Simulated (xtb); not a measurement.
xtb input:

```bash
xtb mol.xyz --gfn 2 --sp --chrg 0 --uhf 1
```
mol.xyz:
```
5

C     -0.04611676     1.10658486    -0.24043606
S     -0.01350845    -0.55406625     0.19009309
H      0.62811865    -1.02039440    -0.89361830
H     -0.51679079     1.78106912     0.45592676
H      0.38150795     1.46487603    -1.16118149
```

Problem. What final total energy does it print?

Solution. -6.82788 Eh (GFN2-xTB).
